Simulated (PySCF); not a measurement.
**C3H6O (propylene oxide): levels of theory compared**

We compute a comparison of 3 runs (CCSD(T)/ANO-RCC-MB, CCSD(T)/ANO-RCC-VDZ, CCSD(T)/ANO-RCC-VDZP) of C3H6O (propylene oxide). Input form: a Python script.

The calculation is run with PySCF 2.14.0.

## (1) The molecule

C3H6O: 10 atoms, total charge 0, spin state singlet. As SMILES, `CC1CO1`. The shape is that of a PBE0-D4/def2-TZVP optimisation.

Bond lengths: C1–C2 1.495 Å, C2–C3 1.459 Å, C2–O4 1.420 Å, C3–O4 1.418 Å, C1–H5 1.091 Å, C1–H6 1.093 Å, C1–H7 1.093 Å, C2–H8 1.090 Å, C3–H9 1.088 Å, C3–H10 1.087 Å. Some angles: C1–C2–C3 122.2°, C1–C2–O4 116.7°, C3–C2–O4 59.0°, C2–C3–O4 59.1°, C2–O4–C3 61.9°, C1–C2–H8 115.7°, C3–C2–H8 117.1°, O4–C2–H8 113.3°, C2–C1–H5 110.5°, C2–C1–H6 110.6°.

## (2) A single-point energy at CCSD(T)/ANO-RCC-MB (sfX2C) (run 1)

job.py

```python
# CC1CO1
from pyscf import gto, cc

system = gto.Mole()
system.atom = [
    ('C', (0.210800, 0.403200, -1.162600)),
    ('C', (0.448800, -0.233800, 0.169000)),
    ('C', (-0.546800, -0.202400, 1.234900)),
    ('O', (-0.330600, -1.380700, 0.475800)),
    ('H', (-0.858600, 0.462700, -1.372600)),
    ('H', (0.629100, 1.412900, -1.185300)),
    ('H', (0.685000, -0.176600, -1.958300)),
    ('H', (1.492600, -0.328400, 0.468200)),
    ('H', (-1.496300, 0.297800, 1.056000)),
    ('H', (-0.234000, -0.254600, 2.274900)),
]
system.basis = 'ano-rcc-mb'
system.max_memory = 1860
system.verbose = 4
system.charge = 0
system.build()

mf = system.RHF()
mf = mf.sfx2c1e()
mf.conv_tol = 1e-10
mf.kernel()
if not mf.converged:
    mf = mf.newton().run(mf.mo_coeff, mf.mo_occ)

mycc = cc.CCSD(mf, frozen=4)
mycc.kernel()
e_t = mycc.ccsd_t()
etot = mycc.e_tot + e_t
print('E = %.10f Eh' % etot)
```

Command:

```sh
$ OMP_NUM_THREADS=1 python job.py
```

The program printed:

```text
PySCF version 2.14.0

[... 66 lines left out ...]
converged SCF energy = -191.771588678297
[... 12 lines left out ...]
Init t2, MP2 energy = -191.960529714514  E_corr(MP2) -0.188941036217561
[... 10 lines left out ...]
CCSD converged
[... 2 lines left out ...]
E = -192.0156075049 Eh
```

Run time: 11 s. Hardware: 1 thread of Intel Xeon at 2.50GHz (Skylake/Cascade Lake), shared host; peak memory 0.14 GiB.

## (3) The energy at CCSD(T)/ANO-RCC-VDZ (sfX2C) (run 2)

run.py

```python
from pyscf import gto, scf, cc

mol = gto.M(
    atom='''
C      0.398354     0.761938    -2.196996
C      0.848109    -0.441818     0.319364
C     -1.033302    -0.382481     2.333623
O     -0.624743    -2.609145     0.899132
H     -1.622519     0.874376    -2.593838
H      1.188827     2.669994    -2.239892
H      1.294462    -0.333726    -3.700651
H      2.820605    -0.620586     0.884770
H     -2.827597     0.562760     1.995551
H     -0.442196    -0.481124     4.298938
''',
    verbose=3,
    spin=0,
    max_memory=1860,
    basis='ano-rcc-vdz',
    unit='bohr',
)

mf = scf.RHF(mol)
mf = mf.x2c()
mf.conv_tol = 1e-10
mf.kernel()
if not mf.converged:
    mf = mf.newton().run(mf.mo_coeff, mf.mo_occ)

mycc = cc.CCSD(mf, frozen=4)
mycc.kernel()
e_t = mycc.ccsd_t()
etot = mycc.e_tot + e_t
print(f'total energy: {etot:.8f} hartree')
```

Command:

```sh
$ OMP_NUM_THREADS=1 python run.py
```

The program printed:

```text
converged SCF energy = -191.95065187924
E(CCSD) = -192.3747611666369  E_corr = -0.4241092873974041
CCSD(T) correction = -0.0109082441660717
total energy: -192.38566941 hartree
```

Wall time 20 s (1 thread of Intel Xeon at 2.50GHz (Skylake/Cascade Lake), shared host); peak memory 0.16 GiB.

## (4) The energy at CCSD(T)/ANO-RCC-VDZP (sfX2C) (run 3)

run.py, as its differences from that of step 3:

```diff
@@ -1,4 +1,5 @@
+# CC1CO1
 from pyscf import gto, scf, cc
 
-mol = gto.M(
+molecule = gto.M(
     atom='''
@@ -15,17 +16,17 @@
 ''',
+    charge=0,
+    unit='bohr',
+    basis='ano-rcc-vdzp',
     verbose=3,
-    spin=0,
     max_memory=1860,
-    basis='ano-rcc-vdz',
-    unit='bohr',
 )
 
-mf = scf.RHF(mol)
-mf = mf.x2c()
-mf.conv_tol = 1e-10
-mf.kernel()
-if not mf.converged:
-    mf = mf.newton().run(mf.mo_coeff, mf.mo_occ)
+myscf = scf.RHF(molecule)
+myscf = myscf.sfx2c1e()
+myscf.conv_tol = 1e-10
+myscf.kernel()
+if not myscf.converged:
+    myscf = myscf.newton().run(myscf.mo_coeff, myscf.mo_occ)
 
-mycc = cc.CCSD(mf, frozen=4)
+mycc = cc.CCSD(myscf, frozen=4)
 mycc.kernel()
```

Command:

```sh
$ OMP_NUM_THREADS=1 python run.py
```

The program printed:

```text
converged SCF energy = -192.07531175125
E(CCSD) = -192.7328884404725  E_corr = -0.6575766892220829
CCSD(T) correction = -0.0214158744575816
total energy: -192.75430431 hartree
```

Wall time 1.9 min (1 thread of Intel Xeon at 2.50GHz (Skylake/Cascade Lake), shared host); peak memory 0.48 GiB.

## (5) The series

| run | level | energy (Eh) | dipole moment (D) of the reference | HOMO energy (eV) | LUMO energy (eV) | wall time |
| --- | --- | --- | --- | --- | --- | --- |
| 1 | CCSD(T)/ANO-RCC-MB (sfX2C) | -192.015608 | 2.16 | -13.07 | 8.58 | 11 s |
| 2 | CCSD(T)/ANO-RCC-VDZ (sfX2C) | -192.385669 | 2.90 | -12.01 | 2.45 | 20 s |
| 3 | CCSD(T)/ANO-RCC-VDZP (sfX2C) | -192.754304 | 2.39 | -11.82 | 2.41 | 1.9 min |

## (6) Summary of results

```
                                          quantity          value
                               run 3: total energy  -192.75430 Eh
       run 3: dipole moment (Hartree–Fock density)         2.39 D
        run 3: HOMO energy (Hartree–Fock orbitals)      -11.82 eV
        run 3: LUMO energy (Hartree–Fock orbitals)        2.41 eV
      run 3: HOMO–LUMO gap (Hartree–Fock orbitals)       14.23 eV
run 3: correlation energy (4 core orbitals frozen)     -679.0 mEh
                             run 3: (T) correction     -21.42 mEh
                              run 3: T1 diagnostic          0.011
```

In run 1 the basis is minimal, so the values are rough. All runs together took 2.5 min, the longest 1.9 min.
